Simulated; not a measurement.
Solid bromine, treated with r²SCAN-D4 (plane waves, PAW).

Run with plane-wave cutoff 560 eV, 10×10×4 k mesh (along the axes of the cell as run), Fermi–Dirac smearing 0.01 eV, scalar-relativistic PAW data made under PBE.

Response to compression and expansion:

Shape and atoms are relaxed at each volume.

| V (Å³/atom) | P (GPa) | direct gap at Γ (eV) | c (Å) | a (Å) |
|---|---|---|---|---|
| 30.323 | 0.52 | 1.678 | 8.652 | 6.738 |
| 30.955 | 0.25 | 1.679 | 8.680 | 6.820 |
| 31.586 | 0.01 | 1.680 | 8.703 | 6.906 |
| 32.218 | -0.20 | 1.679 | 8.730 | 6.987 |
| 32.850 | -0.36 | 1.682 | 8.757 | 7.068 |

The gap at Γ hardly changes over these volumes: it stays between 1.678 and 1.682 eV, and differences of 1 or 2 meV between rows carry no meaning.

Spin–orbit coupling is not included.

The program is an electronic-structure code.
